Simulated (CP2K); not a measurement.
# PM3 run of CH6OSi (SMILES C[SiH2]O)

What is the vertical singlet–triplet gap of CH6OSi at PM3? 

Program for the calculation: CP2K 2026.2.

3 further runs of the same task are left out: 1 that didn't finish, 2 set aside as unsound or not needed.

## (1) The system as given

The species is CH6OSi (9 atoms), meant as a singlet with charge 0. As SMILES, `C[SiH2]O`. The coordinates come from a GFN2-xTB relaxation. This is one conformer, not always the lowest.

Bond lengths: C1–Si2 1.899 Å, Si2–O3 1.629 Å, C1–H4 1.085 Å, C1–H5 1.087 Å, C1–H6 1.088 Å, Si2–H7 1.456 Å, Si2–H8 1.467 Å, O3–H9 0.953 Å. Some angles: C1–Si2–O3 111.7°, C1–Si2–H7 112.4°, C1–Si2–H8 108.6°, O3–Si2–H7 101.1°, O3–Si2–H8 110.0°, Si2–C1–H4 111.1°, Si2–C1–H5 111.4°, Si2–C1–H6 111.9°, Si2–O3–H9 122.3°, H7–Si2–H8 112.9°.

## (2) The energy at PM3

calc.inp reads:

```
&force_eval
 method Quickstep
 &dft
  &qs
   method PM3
   eps_default 1.0E-10
   &se
    &coulomb
     cutoff [angstrom] 50
     rc_range [angstrom] 0
    &end coulomb
    &exchange
     cutoff [angstrom] 50
     rc_range [angstrom] 0
    &end exchange
   &end se
  &end qs
  &poisson
   periodic NONE
   poisson_solver ANALYTIC
  &end poisson
  &scf
   scf_guess ATOMIC
   eps_scf 1.0E-06
   max_scf 150
   added_mos 8
   &diagonalization
    algorithm STANDARD
   &end diagonalization
   &mixing
    method DIRECT_P_MIXING
    alpha 0.4
   &end mixing
  &end scf
  &print
   &moments
    periodic F
    reference COM
    max_moment 1
   &end moments
   &mo ON
    energies T
    occupation_numbers T
    ndigits 6
    &each
     qs_scf 0
    &end each
    add_last NUMERIC
   &end mo
   &hirshfeld OFF
   &end hirshfeld
  &end print
 &end dft
 &subsys
  &cell
   abc 19.2 19.5 19.6
   periodic NONE
  &end cell
  &coord
   UNIT bohr
   C     -1.5060361     1.1947604    -1.1020316
   Si     0.9250020    -1.2159632    -0.0269286
   O      2.4275989    -0.2710812     2.4870686
   H     -2.3851745     0.6227592    -2.8639933
   H     -0.6487997     3.0358639    -1.4103215
   H     -3.0093889     1.4380060     0.2786590
   H      2.9980316    -1.4818665    -1.8174630
   H     -0.3708965    -3.6129674     0.4883430
   H      1.5696443     0.2904887     3.9666674
  &end coord
  &topology
   &center_coordinates
   &end center_coordinates
  &end topology
 &end subsys
&end force_eval

&global
 project calc
 run_type ENERGY
 print_level MEDIUM
&end global
```

The run is started by

```bash
$ OMP_NUM_THREADS=1 cp2k.psmp -i calc.inp > calc.out 2>&1
```

The log of the run:

```text
CP2K| version string:                                       CP2K version 2026.2
[...]
 GLOBAL| Method name                                                        CP2K
[...]
 GLOBAL| Run type                                                         ENERGY
[...]
                             - Atoms:                                          9
[...]
                             - Spherical basis functions:                     18
[...]
 Number of electrons:                                                         20
[...]
     1 P_Mix/Diag. 0.40E+00    0.0     0.77566996       -16.5311374907 -1.65E+01
[...]
    16 DIIS/Diag.  0.33E-06    0.0     0.00000090       -21.2549519267 -1.36E-11
  *** SCF run converged in    16 steps ***
  Core-core repulsion energy [eV]:                            925.12447047230626
  Core Hamiltonian energy [eV]:                              -899.31115923411085
  Two-electron integral energy [eV]:                        -1208.37993393414035
  Electronic energy [eV]:                                   -1503.50112620118102
  Total energy [eV]:                                         -578.37665572887477
  Atomic reference energy [eV]:                               575.04985033264779
  Heat of formation [kcal/mol]:                               -76.71796104546158
[...]
 SE_DIPOLE| Moment [Debye]          1.46189194      -0.28806633       0.02099127
 SE_DIPOLE| Derivative [a.u.]       0.00000000       0.00000000       0.00000000
 ENERGY| Total FORCE_EVAL ( QS ) energy [hartree]            -21.254951926655544
[...]
```

Wall time 0.88 s (1 thread of Intel Xeon 6975P-C (Granite Rapids), shared host); peak memory 0.19 GiB.

## (3) The triplet at the same level

molecule.inp reads:

```
&GLOBAL
    PROJECT_NAME molecule
    RUN_TYPE ENERGY
    PRINT_LEVEL MEDIUM
&END GLOBAL

&FORCE_EVAL
    METHOD QUICKSTEP
    &DFT
        CHARGE 0
        MULTIPLICITY 3
        LSD T
        ! Quickstep
        &QS
            METHOD PM3
            EPS_DEFAULT 1.0E-10
            &SE
                &COULOMB
                    CUTOFF [angstrom] 50
                    RC_RANGE [angstrom] 0
                &END COULOMB
                &EXCHANGE
                    CUTOFF [angstrom] 50
                    RC_RANGE [angstrom] 0
                &END EXCHANGE
            &END SE
        &END QS
        &POISSON
            PERIODIC NONE
            POISSON_SOLVER ANALYTIC
        &END POISSON
        ! SCF settings
        &SCF
            SCF_GUESS ATOMIC
            EPS_SCF 1.0E-06
            MAX_SCF 150
            ADDED_MOS 4
            &DIAGONALIZATION
                ALGORITHM STANDARD
            &END DIAGONALIZATION
            &MIXING
                METHOD DIRECT_P_MIXING
                ALPHA 0.4
            &END MIXING
        &END SCF
        ! extra output
        &PRINT
            &MOMENTS
                PERIODIC F
                REFERENCE COM
                MAX_MOMENT 1
            &END MOMENTS
            &MO ON
                ENERGIES T
                OCCUPATION_NUMBERS T
                NDIGITS 6
                &EACH
                    QS_SCF 0
                &END EACH
                ADD_LAST NUMERIC
            &END MO
            &HIRSHFELD OFF
            &END HIRSHFELD
        &END PRINT
    &END DFT
    ! structure
    &SUBSYS
        &CELL
            ABC [angstrom] 19.2 19.5 19.6
            PERIODIC NONE
        &END CELL
        &COORD
            UNIT bohr
            C     -1.5060361     1.1947604    -1.1020316
            Si     0.9250020    -1.2159632    -0.0269286
            O      2.4275989    -0.2710812     2.4870686
            H     -2.3851745     0.6227592    -2.8639933
            H     -0.6487997     3.0358639    -1.4103215
            H     -3.0093889     1.4380060     0.2786590
            H      2.9980316    -1.4818665    -1.8174630
            H     -0.3708965    -3.6129674     0.4883430
            H      1.5696443     0.2904887     3.9666674
        &END COORD
        &TOPOLOGY
            &CENTER_COORDINATES
            &END CENTER_COORDINATES
        &END TOPOLOGY
    &END SUBSYS
&END FORCE_EVAL
```

The run is started by

```bash
$ OMP_NUM_THREADS=1 cp2k.psmp -i molecule.inp -o molecule.out
```

The log of the run:

```text
CP2K| version string:                                       CP2K version 2026.2
[...]
 GLOBAL| Method name                                                        CP2K
[...]
 GLOBAL| Run type                                                         ENERGY
[...]
                             - Atoms:                                          9
[...]
                             - Spherical basis functions:                     18
[...]
 Number of electrons:                                                         11
[...]
     1 P_Mix/Diag. 0.40E+00    0.0     0.48322149       -16.5311374907 -1.65E+01
[...]
    30 DIIS/Diag.  0.17E-06    0.0     0.00000040       -21.1125170141 -2.38E-12
  *** SCF run converged in    30 steps ***
  Core-core repulsion energy [eV]:                            925.12447047230626
  Core Hamiltonian energy [eV]:                              -892.69661515459791
  Two-electron integral energy [eV]:                        -1213.85731993080049
  Electronic energy [eV]:                                   -1499.62527511999815
  Total energy [eV]:                                         -574.50080464769189
  Atomic reference energy [eV]:                               575.04985033264779
  Heat of formation [kcal/mol]:                                12.66129528297598
[...]
 SE_DIPOLE| Moment [Debye]          0.71322908      -1.49552160      -0.79218376
 SE_DIPOLE| Derivative [a.u.]       0.00000000       0.00000000       0.00000000
 ENERGY| Total FORCE_EVAL ( QS ) energy [hartree]            -21.112517014061083
[...]
```

Run time: 0.92 s. Hardware: 1 thread of Intel Xeon 6975P-C (Granite Rapids), shared host; peak memory 0.19 GiB.

## (4) Summary of results

At PM3:

| quantity | value |
| --- | --- |
| singlet: total energy | -21.25495 Eh |
| singlet: dipole moment | 1.49 D |
| singlet: HOMO energy | -9.97 eV |
| singlet: LUMO energy | 0.96 eV |
| singlet: HOMO–LUMO gap | 10.93 eV |
| singlet: heat of formation | -76.7 kcal/mol |
| triplet: total energy | -21.11252 Eh |
| triplet: dipole moment | 1.84 D |
| triplet: HOMO energy (highest over α and β) | -6.09 eV |
| triplet: LUMO energy (lowest over α and β) | -2.73 eV |
| triplet: heat of formation | 12.7 kcal/mol |
| vertical energy of the triplet above the singlet | 3.876 eV |

What this shows: At this shape the triplet lies 3.88 eV (89 kcal/mol) above the singlet.
